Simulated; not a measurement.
in.yaml

```yaml
crystal:
  periodic: [false, false, false]
  atoms:
    - {symbol: Al, position_ang: [0.000000, -0.158394, 1.304718]}
    - {symbol: Al, position_ang: [0.000000, 0.148614, -1.312060]}
    - {symbol: H, position_ang: [0.000000, 1.410582, 2.482750]}
    - {symbol: H, position_ang: [0.000000, -1.148788, -2.286187]}
basis:
  gaussian: {orbitals: 6-31G}
magnetization: {spin_polarized: false}
correlation: {method: ccsdt_q_b, electrons: outside_noble_gas}
scf: {lower_state_search: full}
output: {forces: true}
```

```sh
$ dft run in.yaml --threads 1 --pin off --events-out ev --progress --plain --max-ram 2393MiB
```

Output:

```
613 factors; integrals over basis functions are off by at most 1.9e-7 eV
mean field evaluation 1: about -13192.6902 eV, gradient 8.2e0 eV
mean field evaluation 2: about -13192.6921 eV, gradient 8.2e0 eV
mean field evaluation 4: about -13193.2874 eV, gradient 7.2e-1 eV
mean field evaluation 8: about -13193.2953 eV, gradient 9.4e-4 eV
mean field evaluation 16: about -13193.2953 eV, gradient 2.3e-6 eV
mean field evaluation 32: about -13189.9844 eV, gradient 1.3e-1 eV
mean field -13193.29529902 eV, -484.8446595021 hartree, gradient 2.3e-6 eV, S^2 0.000000; 1 other end points of the search recorded, 0 dependent functions left out; unrestricted orbitals would lower it
determinant -13193.29529902 eV, -484.8446595021 hartree, with singles and doubles -13196.12890359 eV, -484.9487925495 hartree
determinant -13189.98476285 eV, -484.7229995418 hartree, with singles and doubles -13193.33783515 eV, -484.8462226763 hartree
10 core orbitals not correlated: weight in the atoms' cores, before any rotation towards them, 1.000 or more for the frozen orbitals, at most 0.000 for the correlated occupied ones
reference -13193.29529902 eV, -484.8446595021 hartree; 4, 4 occupied and 16, 16 virtual orbitals, 613 factors
second order -1.90414548 eV of doubles, -0.00000000 eV of singles
cycle   1  -2.43683488 eV  change   -5.3e-1 eV  update   1.0e-1
cycle   2  -2.88308329 eV  change   -4.5e-1 eV  update   5.6e-2
cycle   3  -2.92317347 eV  change   -4.0e-2 eV  update   2.0e-2
cycle   4  -2.93363491 eV  change   -1.0e-2 eV  update   1.1e-2
cycle   5  -2.93798532 eV  change   -4.4e-3 eV  update   4.5e-3
cycle   6  -2.93593556 eV  change    2.0e-3 eV  update   2.1e-3
cycle   7  -2.93509395 eV  change    8.4e-4 eV  update   8.3e-4
cycle   8  -2.93559494 eV  change   -5.0e-4 eV  update   3.9e-4
cycle   9  -2.93582116 eV  change   -2.3e-4 eV  update   1.7e-4
cycle  10  -2.93565583 eV  change    1.7e-4 eV  update   8.7e-5
cycle  11  -2.93565858 eV  change   -2.7e-6 eV  update   5.0e-5
cycle  12  -2.93564938 eV  change    9.2e-6 eV  update   2.8e-5
cycle  13  -2.93567777 eV  change   -2.8e-5 eV  update   1.5e-5
cycle  14  -2.93568413 eV  change   -6.4e-6 eV  update   7.9e-6
cycle  15  -2.93567815 eV  change    6.0e-6 eV  update   4.6e-6
cycle  16  -2.93567667 eV  change    1.5e-6 eV  update   2.0e-6
cycle  17  -2.93567622 eV  change    4.5e-7 eV  update   1.1e-6
cycle  18  -2.93567643 eV  change   -2.1e-7 eV  update   6.1e-7
perturbative correction -0.00655056 eV, -0.0002407288 hartree
the calculation of the forces begins
Total energy: -13196.23752601 eV, -484.9527843499 hartree
Atom 0 at     0.000000    -0.158394     1.304718 Å, force     0.000000     1.239185     1.381249 eV/Å
Atom 1 at     0.000000     0.148614    -1.312060 Å, force     0.000000     0.454128    -0.080612 eV/Å
Atom 2 at     0.000000     1.410582     2.482750 Å, force     0.000000    -1.271392    -0.951175 eV/Å
Atom 3 at     0.000000    -1.148788    -2.286187 Å, force     0.000000    -0.421922    -0.349462 eV/Å
Dipole moment:     0.000000    -0.119910    -0.162863 e Å
```

Forces (eV/Å):
```
Al   0.000  1.239  1.381
Al   0.000  0.454 -0.081
H    0.000 -1.271 -0.951
H    0.000 -0.422 -0.349
```

Ran on 1 thread of Arm Neoverse V1, shared host: 3.1 s wall, 0.14 GiB peak host memory.
